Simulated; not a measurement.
A made-up structure of C$_{4}$H$_{3}$ (charge -1), singlet:

C1  (-0.765, 0.983, 0.017)
C2  (0.102, -0.035, 0.196)
C3  (1.020, -0.775, 1.085)
C4  (0.821, -1.145, -0.206)
H5  (-1.263, 1.156, -0.935)
H6  (1.440, -0.928, 2.046)
H7  (1.079, -1.853, -0.989)
(Å)

It is relaxed with PBE-D4/def2-SVPD and then PBE0-D4/def2-TZVPD. Atoms count as bonded within 1.22 times the sum of their covalent radii (H–H: 0.88 Å). The end point is not checked to be a true minimum.

(1) Does its bonding change? (A judgement: the text doesn't fix the answer.)

## Answers

(1) By the calculation: Yes. Formed: none; broken: C2–C4.

Where it ends: The first stage lowers the energy by 1.70 eV in 21 steps. It ends as C₄H₃ ([CH][C][CH][CH]), total charge -1:
C1  (-0.901, 1.132, 0.000)
C2  (-0.123, 0.212, 0.156)
C3  (0.794, -0.850, 0.403)
C4  (1.219, -1.714, -0.559)
H5  (-1.585, 1.925, -0.177)
H6  (1.108, -0.877, 1.462)
H7  (1.922, -2.425, -0.069)
(Å)

Labels in which every atom is bracketed show which atoms are joined, not bond orders.

For scale, one of the runs: PBE0-D4/def2-TZVPD relaxation, 175 basis functions, launched by `dft run in.yaml --threads 2 --pin off --events-out ev --progress --plain --max-ram 4352MiB`. Hardware: 2 CPU threads of an Arm Neoverse V1, shared host. Wall time about 23 s.
